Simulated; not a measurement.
Molecular dynamics of C3H2O2

Input file:

```yaml
crystal:
  periodic: [false, false, false]
  atoms:
    - { symbol: C, position_ang: [-0.661111, 0.294364, 1.785289] }
    - { symbol: C, position_ang: [-0.299054, 0.021385, 0.66172] }
    - { symbol: C, position_ang: [0.091198, -0.35411, -0.665469] }
    - { symbol: O, position_ang: [-0.309158, -1.350649, -1.277335] }
    - { symbol: O, position_ang: [0.988364, 0.539165, -1.207977] }
    - { symbol: H, position_ang: [-0.982159, 0.530495, 2.773181] }
    - { symbol: H, position_ang: [1.233121, 0.251349, -2.115108] }
basis:
  gaussian: { orbitals: "6-31G" }
hamiltonian:
  xc: b3lyp
  dispersion: d4
md:
  timestep: 0.5
  n_steps: 600
  ensemble: nvt_nose_hoover
  temperature: 700.0
  initial_velocities: maxwell_boltzmann
  seed: 367326
  nose_hoover: { tau: 300.0, chain_length: 5 }
scf:
  lower_state_search: "off"
```

Launched with:

```bash
$ dft run input.yaml --threads 1 --pin off --max-ram 2048MiB --backend cpu --events-out ev --progress --plain --runs-dir out
```

It starts from a relaxed structure.

Output, in part (step lines, the closing report, with atoms numbered from 0):

```
md step     0: t =     0.00 fs  T =   700.0 K  F+E_penalty+E_count = -7233.25580736 eV  E_kin = 0.452410 eV  conserved = -7232.80339737 eV  (15 SCF iters)
[... lines left out ...]
Total energy: -7233.02000870 eV, -265.8085826028 hartree
Atom 0 at    -0.693886     0.226897     1.809924 Å, force     0.327102     0.552676    -1.368059 eV/Å
Atom 1 at    -0.259015     0.067471     0.674321 Å, force    -0.445266    -0.388567    -0.046133 eV/Å
Atom 2 at     0.090170    -0.314384    -0.699741 Å, force    -0.566511    -1.984025     0.596483 eV/Å
Atom 3 at    -0.365094    -1.362904    -1.262062 Å, force     0.987070     2.418842     0.727949 eV/Å
Atom 4 at     1.044379     0.529356    -1.216582 Å, force     0.094887    -0.520956    -1.764851 eV/Å
Atom 5 at    -1.122901     0.639251     2.695193 Å, force     0.124345    -0.352651     0.212928 eV/Å
Atom 6 at     1.298307     0.274197    -2.178261 Å, force    -0.521627     0.274681     1.641683 eV/Å
Dipole moment:     0.115554     0.353855     0.102279 e Å
```

The steps, from the saved trajectory:

| time (fs) | T (K) | potential energy less start (eV) | conserved less start (meV/atom) |
| --- | --- | --- | --- |
| 0.0 | 700 | 0.000 | 0.00 |
| 10.0 | 319 | 0.247 | 0.18 |
| 20.0 | 264 | 0.285 | 0.36 |
| 30.0 | 396 | 0.199 | 0.21 |
| 40.0 | 308 | 0.257 | 0.29 |
| 50.0 | 332 | 0.243 | 0.29 |
| 60.0 | 490 | 0.141 | 0.09 |
| 70.0 | 413 | 0.193 | 0.16 |
| 80.0 | 177 | 0.348 | 0.30 |
| 90.0 | 537 | 0.117 | 0.15 |
| 100.0 | 285 | 0.284 | 0.35 |
| 110.0 | 278 | 0.291 | 0.36 |
| 120.0 | 512 | 0.141 | 0.09 |
| 130.0 | 284 | 0.293 | 0.22 |
| 140.0 | 300 | 0.287 | 0.32 |
| 150.0 | 440 | 0.199 | 0.19 |
| 160.0 | 357 | 0.258 | 0.34 |
| 170.0 | 244 | 0.337 | 0.40 |
| 180.0 | 448 | 0.208 | 0.19 |
| 190.0 | 423 | 0.231 | 0.22 |
| 200.0 | 266 | 0.338 | 0.26 |
| 210.0 | 554 | 0.157 | 0.14 |
| 220.0 | 293 | 0.335 | 0.43 |
| 230.0 | 222 | 0.387 | 0.48 |
| 240.0 | 513 | 0.206 | 0.23 |
| 250.0 | 404 | 0.285 | 0.28 |
| 260.0 | 356 | 0.323 | 0.29 |
| 270.0 | 537 | 0.214 | 0.20 |
| 280.0 | 338 | 0.353 | 0.43 |
| 290.0 | 280 | 0.401 | 0.46 |
| 300.0 | 547 | 0.236 | 0.27 |

All steps were run. The conserved energy stayed within 0.49 meV per atom of its start (net change 0.27 meV per atom), so the integration is sound. The mean temperature of the second half is 42 % below the set value. A run of 0.3 ps of so small a system gives no equilibrium averages. Limits of this set-up: no polarisation functions.

The same pairs are bonded in the first frame and the last. Pairs count as bonded within 1.25 times the sum of covalent radii (0.12 Å more for H–H).

Last frame:

```xyz
7
Properties=species:S:1:pos:R:3
C -0.694 0.227 1.810
C -0.259 0.068 0.674
C 0.090 -0.314 -0.700
O -0.365 -1.363 -1.262
O 1.044 0.529 -1.217
H -1.123 0.639 2.695
H 1.298 0.274 -2.178
```

Time of the run: 12 min on 1 thread of Arm Neoverse V2 (shared host), peak memory 0.09 GiB.
